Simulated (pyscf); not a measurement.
**Substitution at C: •O–Si(F)(F)–F (SMILES [O][Si](F)(F)F) + F–C(F)(F)–F (SMILES FC(F)(F)F) → F–C(F)(F)–O–Si(F)(F)–F (SMILES FC(F)(F)O[Si](F)(F)F) + F• (SMILES [F])**

Gas phase, doublet surface, charge 0. Bonds broken: C7–F10. Bonds formed: O1–C7. PySCF, gas phase, ωB97X-D3(BJ)/def2-SVP geometries.

Transition state (Å):

```xyz
10

O     -0.1269    -0.3328     0.3115
Si    -1.5448    -1.1303     0.5889
F     -1.4496    -2.6305     0.0602
F     -2.7452    -0.3990    -0.1691
F     -1.8447    -1.1457     2.1544
F     -0.8563     1.8214     0.1494
C      0.0746     1.1982    -0.5090
F     -0.2192     0.5124    -1.6104
F      1.2996     1.3346    -0.1305
F      0.2019     2.4989    -1.6738
```

One imaginary mode, 2713i cm⁻¹; descent along it reached the two sides named.

| bond | change | reactant side (Å) | saddle | product side |
|---|---|---|---|---|
| C7–F10 | breaks | 1.320 | 1.751 | 3.1 |
| O1–C7 | forms | 3.2 | 1.749 | 1.353 |

Electronic energies relative to the separated reactants (kcal/mol):

| level | barrier | reaction energy | reverse barrier |
|---|---|---|---|
| ωB97X-D3(BJ)/def2-TZVP | 94.8 | +11.6 | 83.2 |
| PBE/def2-TZVP | 62.5 | +18.0 | 44.5 |
| r²SCAN/def2-TZVP | 70.7 | +14.7 | 56.0 |
| B3LYP-D3(BJ)/def2-TZVP | 80.2 | +13.3 | 66.9 |
| PBE0-D3(BJ)/def2-TZVP | 84.8 | +12.3 | 72.5 |
| M06-2X/def2-TZVP | 98.1 | +10.7 | 87.4 |
| ωB97M-D3(BJ)/def2-TZVP | 94.0 | +12.2 | 81.8 |
| HF/def2-TZVP | 124.4 | +6.2 | 118.2 |

With ωB97M-D3(BJ)/def2-TZVP energies and thermal terms (ideal gas, 1 atm, RRHO with modes under 100 cm⁻¹ raised to 100, one conformer, R ln 2 for chiral ones without a mode under 150 cm⁻¹), in kcal/mol:

```
T (K)   ΔH‡    ΔG‡     ΔH     ΔG
-----  ----  -----  -----  -----
298    93.4  104.7  +13.1  +16.1
600    94.4  115.8  +14.0  +18.8
900    95.2  126.3  +14.8  +21.0
1200   95.9  136.5  +15.7  +22.9
```

This is the saddle that the search found; another between the same sides may lie lower. The angle at the attacked C is 166°. Left out: orbital degeneracy and the spin-orbit lowering of F.
